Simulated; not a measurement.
The input, for the program:

```yaml
crystal:
  periodic: [false, false, false]
  atoms:
    - {symbol: P, position_ang: [0.000000, -0.744588, 1.759041]}
    - {symbol: Ge, position_ang: [0.000000, 0.588281, 0.024091]}
    - {symbol: P, position_ang: [0.000000, -0.643960, -1.905161]}
    - {symbol: H, position_ang: [0.000000, 0.273623, 2.754085]}
basis:
  gaussian: {orbitals: cc-pVDZ}
total_charge: 1
magnetization: {spin_polarized: false, initial_magnetization: 4}
hamiltonian: {xc: {name: PBE0}}
correlation: {method: ccsd, electrons: outside_noble_gas}
output: {forces: true}
```

```sh
$ dft run in.yaml --threads 1 --pin off --events-out ev --progress --plain --max-ram 2393MiB
```

Log:

```
759 factors; integrals over basis functions are off by at most 8.3e-4 eV
mean field evaluation 1: about -75085.0298 eV, gradient 1.3e1 eV
mean field evaluation 2: about -75085.0903 eV, gradient 1.3e1 eV
mean field evaluation 4: about -75085.6808 eV, gradient 6.0e0 eV
mean field evaluation 8: about -75085.9058 eV, gradient 6.3e-1 eV
mean field evaluation 16: about -75085.9087 eV, gradient 9.8e-4 eV
mean field evaluation 32: about -75085.8245 eV, gradient 1.3e0 eV
mean field -75085.90872561 eV, -2759.3562506093 hartree, gradient 7.0e-6 eV, S^2 6.000000; 2 other end points of the search recorded, 0 dependent functions left out
24 core orbitals not correlated: weight in the atoms' cores, before any rotation towards them, 0.999 or more for the frozen orbitals, at most 0.000 for the correlated occupied ones
reference -75022.88620629 eV, -2757.0402157425 hartree; 9, 5 occupied and 35, 39 virtual orbitals, 759 factors
second order -6.64289193 eV of doubles, -0.37547394 eV of singles
cycle   1  -7.64355338 eV  change   -6.3e-1 eV  update   8.4e-2
cycle   2  -7.88407498 eV  change   -2.4e-1 eV  update   2.9e-2
cycle   3  -7.95998846 eV  change   -7.6e-2 eV  update   1.2e-2
cycle   4  -7.96245305 eV  change   -2.5e-3 eV  update   3.8e-3
cycle   5  -7.96250335 eV  change   -5.0e-5 eV  update   1.7e-3
cycle   6  -7.96244447 eV  change    5.9e-5 eV  update   1.0e-3
cycle   7  -7.96243370 eV  change    1.1e-5 eV  update   5.7e-4
cycle   8  -7.96259167 eV  change   -1.6e-4 eV  update   3.7e-4
cycle   9  -7.96257180 eV  change    2.0e-5 eV  update   1.7e-4
cycle  10  -7.96254221 eV  change    3.0e-5 eV  update   7.3e-5
cycle  11  -7.96256710 eV  change   -2.5e-5 eV  update   3.0e-5
cycle  12  -7.96256692 eV  change    1.8e-7 eV  update   1.5e-5
cycle  13  -7.96257207 eV  change   -5.2e-6 eV  update   6.8e-6
cycle  14  -7.96256948 eV  change    2.6e-6 eV  update   3.0e-6
cycle  15  -7.96256839 eV  change    1.1e-6 eV  update   1.3e-6
cycle  16  -7.96256819 eV  change    1.9e-7 eV  update   5.5e-7
cycle  17  -7.96256827 eV  change   -7.8e-8 eV  update   2.9e-7
the calculation of the forces begins
mean field evaluation 64: about -75085.8618 eV, gradient 2.7e-1 eV
Total energy: -75030.84877456 eV, -2757.3328347293 hartree
Atom 0 at     0.000000    -0.744588     1.759041 Å, force    -0.000000    -1.525490     1.903905 eV/Å
Atom 1 at     0.000000     0.588281     0.024091 Å, force     0.000000     2.140706    -0.690469 eV/Å
Atom 2 at     0.000000    -0.643960    -1.905161 Å, force    -0.000000    -0.729691    -1.339892 eV/Å
Atom 3 at     0.000000     0.273623     2.754085 Å, force     0.000000     0.114475     0.126455 eV/Å
Dipole moment:     0.000000     0.110353     0.142595 e Å
```

Forces (eV/Å):
```
P    0.000 -1.525  1.904
Ge   0.000  2.141 -0.690
P    0.000 -0.730 -1.340
H    0.000  0.114  0.126
```

Ran on 1 thread of Arm Neoverse N1, shared host: 33 s wall, 0.27 GiB peak host memory.
